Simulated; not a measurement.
Compare A (`CC(=N)C(C)=O`) with its isomer B (`C=C(C=N)OC`).

Computed with an electronic-structure code on PBE0-D4/def2-TZVP structures; ΔE is electronic, products minus reactants. CCSD(T)/CBS adds triple-zeta CCSD(T) − MP2 to the extrapolated MP2 energy (def2 sets, frozen cores). Functionals use def2-TZVPP. B3LYP here is the variant with VWN-RPA as its local correlation; programs differ in this. One conformer a species, not always the lowest.

A:

```xyz
13

C     0.566   -1.215    1.329
C     0.108   -0.586    0.055
N    -0.115   -1.168   -1.049
C    -0.112    0.914    0.098
C    -0.575    1.586   -1.156
O     0.090    1.507    1.131
H     0.700   -2.290    1.207
H    -0.155   -1.023    2.127
H     1.506   -0.764    1.657
H     0.061   -2.171   -0.977
H    -0.680    2.653   -0.973
H     0.133    1.400   -1.966
H    -1.525    1.156   -1.482
```

B:

```xyz
13

C    -0.958    0.959   -1.251
C    -0.073    0.558   -0.343
C     0.113    1.262    0.936
N     1.017    1.025    1.789
O     0.762   -0.499   -0.570
C     0.277   -1.733   -0.065
H    -1.064    0.448   -2.199
H    -1.579    1.825   -1.059
H    -0.600    2.065    1.138
H     1.614    0.267    1.447
H     1.063   -2.469   -0.230
H    -0.628   -2.039   -0.598
H     0.057   -1.669    1.006
```

(1) Which isomer does CCSD(T)/CBS put lower? Give the gap. (Best estimate.)

(2) Give E(B) − E(A) in kcal/mol with LDA (SPW92), PBE-D4, B3LYP-D4, PBE0-D4, B2PLYP, CCSD(T)/def2-SVP, CCSD/def2-TZVPP. (Best estimate.)

(3) Does the order hold for the free energy at 298.15 K (harmonic terms from PBE0-D4)? (Best estimate.)

Largest T1 diagnostic: 0.013.

Results:

(1) Computed: A, by 28.4 kcal/mol.

(2) The program gave: LDA (SPW92) 27.9, PBE-D4 28.9, B3LYP-D4 27.7, PBE0-D4 29.3, B2PLYP 28.8, CCSD(T)/def2-SVP 31.7, CCSD/def2-TZVPP 28.7. None reverses the order clearly.

(3) The program gave: Yes: G(B) − G(A) = +29.1 kcal/mol, for one conformer each. Modes under 60 cm⁻¹, often nearly free rotors, make the harmonic entropy too high.

Leaving LDA and LC-ωPBE aside and taking each functional with its dispersion term where it has one, the values, not all of them listed here, spread over 2.9 kcal/mol, from BLYP-D4 to ωB97X-V. LDA lies −1.1 kcal/mol from PBE without D4. At CCSD(T), def2-SVP lies +3.3 kcal/mol from the extrapolated value and def2-TZVPP +0.1 kcal/mol.

Wall-clock times of runs on species here (13 atoms): BLYP-D4/def2-TZVPP single point (2 runs), 2.4 to 2.6 s each; LC-wPBE/def2-TZVPP single point (2 runs), 3.1 to 3.4 s each; B3LYP-D4/def2-TZVPP single point (2 runs), 6 s each; wB97X-V/def2-TZVPP single point (2 runs), 9 s each; PBE0-D4/def2-TZVP relaxation (2 runs), 28 to 50 s each; CCSD(T)/def2-TZVPP single point (2 runs), 6.1 to 6.2 min each. They ran on 4 threads of Arm Neoverse V1. The hosts were shared, so the times are rough. The program was a development build.
